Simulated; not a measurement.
**A barrier at the coupled-cluster level**

Start structure (SiN$_{2}$H$_{10}$, closed shell), relaxed at PBE0-D4/def2-TZVP:

```xyz
13
angstrom
Si -1.3942 -1.1830 0.8790
H -1.3301 -1.2893 -0.5988
H -1.7489 -2.5518 1.3760
H -0.0693 -0.8735 1.4738
H -2.4629 -0.2751 1.3536
H 0.2938 1.2262 -0.4691
N -0.6420 1.4056 -0.1039
H 1.9009 -0.5853 -0.2007
N 2.1007 0.1211 -0.8995
H -0.5714 2.1388 0.5909
H -1.2119 1.7632 -0.8605
H 3.0468 0.4446 -0.7404
H 2.0886 -0.3412 -1.8004
```

The step: SiH₄ + NH₃ + NH₃ → SiNH₅ ([NH2][SiH3]) + NH₃ + H₂; bonds formed: Si1–N7, H2–H8, H6–N9; bonds broken: Si1–H2, H6–N7, H8–N9. Program: an electronic-structure code. Basis: def2-TZVPP and def2-QZVPP. Cores are frozen in the correlated methods. Extrapolation: Hartree–Fock as exp(−7.88 √X), correlation as X^−2.97. Energies below are by CCSD(T) at an estimated basis limit (MP2 extrapolated from triple and quadruple zeta, plus CCSD(T) − MP2 in triple zeta).

Q: What are the electronic barrier and the energy of the step, from the start structure to the end structure? (Judge from chemistry; the value comes from the calculation.)

A: Computed: Barrier 1.766 eV; step energy -0.172 eV (downhill); reverse barrier, their difference, 1.938 eV. Barrier and step energy count from the start structure, the reverse barrier from the end structure.

The saddle point: One imaginary mode of 599i cm⁻¹.
| pair | start (Å) | saddle (Å) | end (Å) |
| --- | --- | --- | --- |
| Si1–N7 | 2.87 | 1.84 | 1.71 |
| H2–H8 | 3.33 | 1.37 | 0.75 |
| H6–N9 | 2.16 | 1.13 | 1.01 |
| Si1–H2 | 1.48 | 1.73 | 4.17 |
| H6–N7 | 1.02 | 1.55 | 3.64 |
| H8–N9 | 1.01 | 1.10 | 3.21 |

Zero-point energy (harmonic, PBE0-D4): ZPE is 2.865 eV at the start and 2.842 eV at the saddle, so the barrier goes from 1.766 to 1.742 eV.

No T1 diagnostic of these runs exceeds 0.011.

Labels in which every atom is bracketed show which atoms are joined, not bond orders.

For scale, one of the runs: CCSD(T)/def2-TZVPP, 244 basis functions, launched by `dft run in.yaml --threads 4 --pin off --events-out ev --progress --plain --max-ram 9574MiB`. Time: 100 s of wall clock on 4 CPU threads of an Arm Neoverse V1; the host was shared. Peak host memory: 4.8 GiB.
